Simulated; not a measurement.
Input file:

```yaml
crystal:
  periodic: [false, false, false]
  atoms:
    - {symbol: Ga, position_ang: [0.000000, 0.000000, 0.000000]}
    - {symbol: As, position_ang: [0.000000, 0.000000, 2.585100]}
basis:
  gaussian: {orbitals: def2-SVP}
total_charge: 1
magnetization: {spin_polarized: false, initial_magnetization: 1}
correlation: {method: fic_mrcisd_q, electrons: valence, active_space: {window: {electrons: 3, orbitals: 3}, states: [{multiplicity: 2, irrep: Sigma, weights: [1]}]}}
```

```sh
$ dft run in.yaml --threads 1 --pin off --events-out ev --progress --plain --max-ram 2393MiB
```

**Question.** One thing in this input was set wrong on purpose, beside settings that are merely unusual. What is the gravest fault, and what does the program do?

**Answer.** Irrep not in the group. How the run ends: stopped by an error.
```
966 factors; integrals over basis functions are off by at most 1.3e-7 eV
mean field evaluation 1: about -113104.8652 eV, gradient 1.7e1 eV
mean field evaluation 2: about -113104.8999 eV, gradient 1.7e1 eV
mean field evaluation 4: about -113106.5943 eV, gradient 5.1e0 eV
mean field evaluation 8: about -113106.8830 eV, gradient 4.7e-1 eV
mean field evaluation 16: about -113106.8976 eV, gradient 5.2e-4 eV
mean field evaluation 32: about -113105.8368 eV, gradient 1.1e1 eV
mean field evaluation 64: about -113106.6762 eV, gradient 5.6e-1 eV
mean field evaluation 96: about -113106.6792 eV, gradient 2.9e-3 eV
mean field evaluation 128: about -113107.1349 eV, gradient 3.7e-4 eV
mean field evaluation 160: about -113101.2475 eV, gradient 1.3e0 eV
mean field evaluation 192: about -113106.9420 eV, gradient 2.1e0 eV
mean field evaluation 224: about -113107.0272 eV, gradient 3.4e0 eV
mean field evaluation 256: about -113107.1304 eV, gradient 5.9e-6 eV
mean field evaluation 288: about -113106.8976 eV, gradient 2.1e-6 eV
mean field -113107.13492224 eV, -4156.6105416227 hartree, gradient 1.7e-6 eV, S^2 0.750000; 18 other end points of the search recorded, 0 dependent functions left out
reference -113107.13040511 eV, -4156.6103756211 hartree; 32, 31 occupied and 32, 33 virtual orbitals, 966 factors
Error: the irrep Sigma is not accepted for these orbitals, which take A1, B1, B2, A2, or 1 to 4
```

Run time: the run behind this (2 atoms in its input) lasted 19 s of wall time on one thread of Arm Neoverse V1. The host was shared with other jobs. The program was a development build.
